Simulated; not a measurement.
Program: an electronic-structure code. Geometries: PBE0-D4/def2-TZVP. ΔE: electronic, gas phase. CCSD(T)/CBS adds triple-zeta CCSD(T) − MP2 to the extrapolated MP2 energy (def2 sets, frozen cores). This one scheme is used for every species. DFT in def2-TZVPP. Each species was taken in one conformer, which may not be the lowest.

`N#CCOCF` + NH₃ → `NCOCF` + `C#N`  (substitution at a C–C bond)

```tsv
level	ΔE (kJ/mol)
r2SCAN	18.5
CCSD(T)/def2-TZVPP	16.5
SCS-MP2/def2-QZVPP	17.9
HF/CBS(def2)	17.4
```

**Question.** What does CCSD(T)/CBS give? (Best estimate.)

**Answer.** The program gave: +17.0 kJ/mol. The listed levels differ from it by 1.5, -0.5, 0.9, 0.4 kJ/mol.

Largest T1 diagnostic among the species: 0.014.

CCSD(T)/CBS has its own doubt, a few kJ/mol and more with outer-core shells, so smaller differences from it don't rank the levels.

Wall times of runs on species here: CCSD(T)/def2-TZVPP single point (4 runs), 0.6 s to 2.5 min each. They ran on 2 to 4 threads of various AMD EPYC, Arm Neoverse and Intel Xeon processors (where recorded). Some shared hosts; development build.
